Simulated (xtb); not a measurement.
# [C5H5]− (SMILES C#CC(=C)[CH2-]): GFN2-xTB, part 2 of 2

xtb 6.7.1.

## Step 3: The triplet, same level

The input, detailed.inp:

```
$chrg -1
$spin 2
$end
```

The input, geo.gen:

```
10 C
 C H
   1  1     -1.40053000      1.25325000      1.34708000
   2  1     -0.67704000      0.59418000      0.64651000
   3  1      0.19087000     -0.17135000     -0.18351000
   4  1     -0.39719000     -1.23780000     -0.84159000
   5  1      1.50908000      0.24920000     -0.22215000
   6  2     -2.04508000      1.81333000      1.96320000
   7  2      0.17735000     -1.88880000     -1.48689000
   8  2     -1.44127000     -1.48504000     -0.70234000
   9  2      1.84032000      1.12727000      0.31609000
  10  2      2.24348000     -0.25425000     -0.83640000
```

Started as:

```console
xtb --cma --grad --input detailed.inp -P 1 -- geo.gen | tee out.txt
```

What it wrote:

```text
* xtb version 6.7.1
   ID    Z sym.   atoms
    1    6 C      1-5
    2    1 H      6-10

           -------------------------------------------------
          |                Calculation Setup                |
           -------------------------------------------------

          program call               : xtb --cma --grad --input detailed.inp -P 1 -- geo.gen
          coordinate file            : geo.gen
          omp threads                :                     1

           -------------------------------------------------
          |                 G F N 2 - x T B                 |
           -------------------------------------------------

      * Hamiltonian:
        H0-scaling (s, p, d)           1.850000    2.230000    2.230000
        zeta-weighting                 0.500000
      * Dispersion:
        s8                             2.700000
        a1                             0.520000
        a2                             5.000000
        s9                             5.000000
      * Repulsion:
        kExp                           1.500000    1.000000
        rExp                           1.000000
      * Coulomb:
        alpha                          2.000000
        third order                    shell-resolved
        anisotropic                    true
        a3                             3.000000
        a5                             4.000000
        cn-shift                       1.200000
        cn-exp                         4.000000
        max-rad                        5.000000

          ...................................................
          :                      SETUP                      :
          :.................................................:
          :  # basis functions                  25          :
          :  # atomic orbitals                  25          :
          :  # shells                           15          :
          :  # electrons                        26          :
          :  max. iterations                   250          :
          :  Hamiltonian                  GFN2-xTB          :
          :  restarted?                      false          :
          :  GBSA solvation                  false          :
          :  PC potential                    false          :
          :  electronic temp.          300.0000000     K    :
          :  accuracy                    1.0000000          :
          :  -> integral cutoff          0.2500000E+02      :
          :  -> integral neglect         0.1000000E-07      :
          :  -> SCF convergence          0.1000000E-05 Eh   :
          :  -> wf. convergence          0.1000000E-03 e    :
          :  Broyden damping             0.4000000          :
          :  net charge                         -1          :
          :  unpaired electrons                  2          :
          ...................................................

 iter      E             dE          RMSdq      gap      omega  full diag
   1    -13.4599881 -0.134600E+02  0.597E+00    1.73       0.0  T
   2    -13.4694489 -0.946086E-02  0.359E+00    1.96       1.0  T
   3    -13.4531917  0.162572E-01  0.146E+00    1.60       1.0  T
   4    -13.4709687 -0.177769E-01  0.428E-01    1.79       1.0  T
   5    -13.4722114 -0.124277E-02  0.987E-02    1.80       1.0  T
   6    -13.4722391 -0.276675E-04  0.397E-02    1.78       1.0  T
   7    -13.4722432 -0.410144E-05  0.211E-02    1.79       1.5  T
   8    -13.4722437 -0.485047E-06  0.232E-03    1.79      13.6  T
   9    -13.4722437 -0.206037E-07  0.138E-03    1.79      22.9  T
  10    -13.4722437 -0.105619E-07  0.621E-04    1.79      50.9  T
  11    -13.4722437 -0.620272E-09  0.683E-05    1.79     463.3  T

   *** convergence criteria satisfied after 11 iterations ***

         #    Occupation            Energy/Eh            Energy/eV
      -------------------------------------------------------------
         1        2.0000           -0.3840818             -10.4514
       ...           ...                  ...                  ...
         8        2.0000           -0.2351507              -6.3988
         9        2.0000           -0.2111092              -5.7446
        10        2.0000           -0.2091154              -5.6903
        11        2.0000           -0.1557337              -4.2377
        12        2.0000           -0.1482597              -4.0344
        13        1.0000           -0.0961603              -2.6167
        14        1.0000            0.0351440               0.9563 (HOMO)
        15                          0.1008378               2.7439 (LUMO)
        16                          0.1670770               4.5464
        17                          0.2903223               7.9001
        18                          0.3234977               8.8028
        19                          0.3833152              10.4305
       ...                                ...                  ...
        25                          1.6681673              45.3931
      -------------------------------------------------------------
                  HL-Gap            0.0656939 Eh            1.7876 eV
             Fermi-level           -0.0275467 Eh           -0.7496 eV

 transition dipole moment (au) for excitation:          13          14
     X       Y       Z
   0.0069   1.3771   0.0189  total (au/Debye):    1.377   3.501
 dE (eV)             :    3.573
 oscillator strength :  0.23483E+00

 SCC (total)                   0 d,  0 h,  0 min,  0.004 sec
 SCC setup                      ...        0 min,  0.000 sec (  1.521%)
 Dispersion                     ...        0 min,  0.000 sec (  1.225%)
 classical contributions        ...        0 min,  0.000 sec (  0.188%)
 integral evaluation            ...        0 min,  0.000 sec ( 10.586%)
 iterations                     ...        0 min,  0.002 sec ( 49.976%)
 molecular gradient             ...        0 min,  0.001 sec ( 22.828%)
 printout                       ...        0 min,  0.001 sec ( 13.363%)

         :::::::::::::::::::::::::::::::::::::::::::::::::::::
         ::                     SUMMARY                     ::
         :::::::::::::::::::::::::::::::::::::::::::::::::::::
         :: total energy             -13.172870473300 Eh    ::
         :: gradient norm              0.167373523252 Eh/a0 ::
         :: HOMO-LUMO gap              1.787621446977 eV    ::
         ::.................................................::
         :: SCC energy               -13.472239661861 Eh    ::
         :: -> isotropic ES            0.122865667862 Eh    ::
         :: -> anisotropic ES          0.021031476122 Eh    ::
         :: -> anisotropic XC          0.012116318914 Eh    ::
         :: -> dispersion             -0.006596623961 Eh    ::
         :: repulsion energy           0.299369188561 Eh    ::
         :: add. restraining           0.000000000000 Eh    ::
         :: total charge              -1.000000000000 e     ::
         :::::::::::::::::::::::::::::::::::::::::::::::::::::

           -------------------------------------------------
          |                Property Printout                |
           -------------------------------------------------

    * Orbital Energies and Occupations

         #    Occupation            Energy/Eh            Energy/eV
      -------------------------------------------------------------
         1        2.0000           -0.3840818             -10.4514
         2        2.0000           -0.3605088              -9.8099
         3        2.0000           -0.3532246              -9.6117
         4        2.0000           -0.3247151              -8.8359
         5        2.0000           -0.2925467              -7.9606
         6        2.0000           -0.2723755              -7.4117
         7        2.0000           -0.2698553              -7.3431
         8        2.0000           -0.2351507              -6.3988
         9        2.0000           -0.2111092              -5.7446
        10        2.0000           -0.2091154              -5.6903
        11        2.0000           -0.1557337              -4.2377
        12        2.0000           -0.1482597              -4.0344
        13        1.0000           -0.0961603              -2.6167
        14        1.0000            0.0351440               0.9563 (HOMO)
        15                          0.1008378               2.7439 (LUMO)
        16                          0.1670770               4.5464
        17                          0.2903223               7.9001
        18                          0.3234977               8.8028
        19                          0.3833152              10.4305
        20                          0.4401478              11.9770
        21                          0.4692341              12.7685
        22                          0.5669162              15.4266
        23                          0.7267008              19.7745
        24                          0.8161004              22.2072
        25                          1.6681673              45.3931
      -------------------------------------------------------------
                  HL-Gap            0.0656939 Eh            1.7876 eV
             Fermi-level           -0.0275467 Eh           -0.7496 eV

     #   Z          covCN         q      C6AA      α(0)
     1   6          1.909    -0.245    38.442    10.013
     2   6          2.005    -0.116    34.262     9.453
     3   6          2.941    -0.047    29.169     8.858
     4   6          2.858    -0.139    31.564     9.209
     5   6          2.858    -0.139    31.567     9.209
     6   1          0.928    -0.062     4.395     3.278
     7   1          0.925    -0.069     4.589     3.350
     8   1          0.925    -0.057     4.257     3.226
     9   1          0.925    -0.056     4.252     3.225
    10   1          0.925    -0.069     4.584     3.348

 Mol. C6AA /au·bohr⁶  :       1535.622866
 Mol. C8AA /au·bohr⁸  :      36398.908359
 Mol. α(0) /au        :         63.168884

Wiberg/Mayer (AO) data.
largest (>0.10) Wiberg bond orders for each atom

 ---------------------------------------------------------------------------
     #   Z sym  total        # sym  WBO       # sym  WBO       # sym  WBO
 ---------------------------------------------------------------------------
     1   6      3.825 --     2      2.579     6      0.974     3      0.140
     2   6      3.947 --     1      2.579     3      1.244
     3   6      3.887 --     2      1.244     4      1.243     5      1.242
                             1      0.140
     4   6      3.484 --     3      1.243     8      0.981     7      0.976
                             5      0.165
     5   6      3.484 --     3      1.242     9      0.981    10      0.976
                             4      0.165
     6   1      0.995 --     1      0.974
     7   1      0.995 --     4      0.976
     8   1      0.997 --     4      0.981
     9   1      0.997 --     5      0.981
    10   1      0.995 --     5      0.976
 ---------------------------------------------------------------------------

Topologies differ in total number of bonds
Writing topology from bond orders to xtbtopo.mol

molecular dipole:
                 x           y           z       tot (Debye)
 q only:        1.018      -0.002       0.001
   full:        1.035      -0.000       0.001       2.630
molecular quadrupole (traceless):
                xx          xy          yy          xz          yz          zz
 q only:       -9.038      -0.002       1.268      -0.005       0.035       7.770
  q+dip:       -4.030      -0.016       0.618       0.029      -0.106       3.413
   full:       -6.074      -0.020       1.381       0.031      -0.097       4.693

           -------------------------------------------------
          | TOTAL ENERGY              -13.172870473300 Eh   |
          | GRADIENT NORM               0.167373523252 Eh/α |
          | HOMO-LUMO GAP               1.787621446977 eV   |
           -------------------------------------------------

------------------------------------------------------------------------
------------------------------------------------------------------------
 total:
 * wall-time:     0 d,  0 h,  0 min,  0.012 sec
 *  cpu-time:     0 d,  0 h,  0 min,  0.012 sec
 * ratio c/w:     1.000 speedup
 SCF:
 * wall-time:     0 d,  0 h,  0 min,  0.004 sec
 *  cpu-time:     0 d,  0 h,  0 min,  0.004 sec
 * ratio c/w:     1.000 speedup
```

Standard error:

```text
normal termination of xtb
```

Wall time 0.026 s (1 thread of Arm Neoverse V1, shared host).

## Step 4: Summary of results

What follows sums up all 2 parts.

Level: GFN2-xTB.

```
                                        quantity          value
                           singlet: total energy   -13.27858 Eh
                            singlet: HOMO energy       -1.61 eV
                            singlet: LUMO energy        0.44 eV
                          singlet: HOMO–LUMO gap        2.05 eV
                      singlet: dispersion energy  -17.72 kJ/mol
               singlet: largest force on an atom     0.026 eV/Å
         singlet: mean polarisability (D4 model)     63.6 bohr³
                           triplet: total energy   -13.17287 Eh
            triplet: HOMO energy (partly filled)        0.96 eV
                            triplet: LUMO energy        2.74 eV
                      triplet: dispersion energy  -17.32 kJ/mol
               triplet: largest force on an atom     5.289 eV/Å
         triplet: mean polarisability (D4 model)     63.2 bohr³
vertical energy of the triplet above the singlet       2.877 eV
```

In words: The method runs without spin polarisation, so open shells lack the exchange term that lowers high spin: such gaps come out too high and can have the wrong sign. At this shape the triplet lies 2.88 eV (278 kJ/mol) above the singlet. Mulliken charges (singlet) run from -0.21 on C5 to +0.00 on C3. The HOMO (triplet) lies at positive energy, 0.96 eV: the electron is unbound at this level or held by a compact basis; values depend on the basis.
